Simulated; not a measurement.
Input file:

```yaml
crystal:
  periodic: [false, false, false]
  atoms:
    - {symbol: Co, position_ang: [0.000000, 0.000000, 0.000000]}
    - {symbol: Ge, position_ang: [0.000000, 0.000000, 2.101400]}
basis:
  gaussian: {orbitals: def2-SVP}
total_charge: 1
magnetization: {spin_polarized: false}
correlation: {method: ccsdt_q, electrons: outside_noble_gas}
```

```sh
$ dft run in.yaml --threads 1 --pin off --events-out ev --progress --plain --max-ram 2560MiB --backend cpu
```

Log:

```
1046 factors; integrals over basis functions are off by at most 2.0e-7 eV
mean field evaluation 1: about -93961.1031 eV, gradient 1.9e2 eV
mean field evaluation 2: about -93961.1991 eV, gradient 1.9e2 eV
mean field evaluation 4: about -94004.8066 eV, gradient 1.0e2 eV
mean field evaluation 8: about -94033.1970 eV, gradient 8.8e0 eV
mean field evaluation 16: about -94033.4953 eV, gradient 4.6e-1 eV
mean field evaluation 32: about -94038.5517 eV, gradient 2.2e-4 eV
mean field evaluation 64: about -94034.0338 eV, gradient 4.5e0 eV
mean field evaluation 96: about -94025.1367 eV, gradient 8.5e0 eV
mean field evaluation 128: about -94038.5498 eV, gradient 1.3e-1 eV
mean field evaluation 160: about -94025.0994 eV, gradient 3.0e1 eV
...
cycle 107  -15.04893263 eV  change   -1.8e-4 eV  update   1.4e-4
cycle 108  -15.04908544 eV  change   -1.5e-4 eV  update   1.2e-4
cycle 109  -15.04925000 eV  change   -1.6e-4 eV  update   8.7e-5
cycle 110  -15.04936363 eV  change   -1.1e-4 eV  update   5.4e-5
cycle 111  -15.04945271 eV  change   -8.9e-5 eV  update   3.0e-5
cycle 112  -15.04951567 eV  change   -6.3e-5 eV  update   1.2e-5
cycle 113  -15.04951222 eV  change    3.5e-6 eV  update   1.2e-6
cycle 114  -15.04951152 eV  change    7.0e-7 eV  update   8.3e-7
cycle 115  -15.04951096 eV  change    5.5e-7 eV  update   6.7e-7
cycle 116  -15.04951098 eV  change   -1.6e-8 eV  update   4.8e-7
perturbative correction -0.71943337 eV, -0.0264386886 hartree
WARN: the results are in doubt because among natural orbitals full CI differs from the method by -0.085 eV
Total energy: -94049.26466996 eV, -3456.2467277397 hartree
In doubt: among natural orbitals full CI differs from the method by -0.085 eV
```

Ran on 1 thread of AMD EPYC 7R13, shared host: 75 s wall, 0.4 GiB peak host memory.
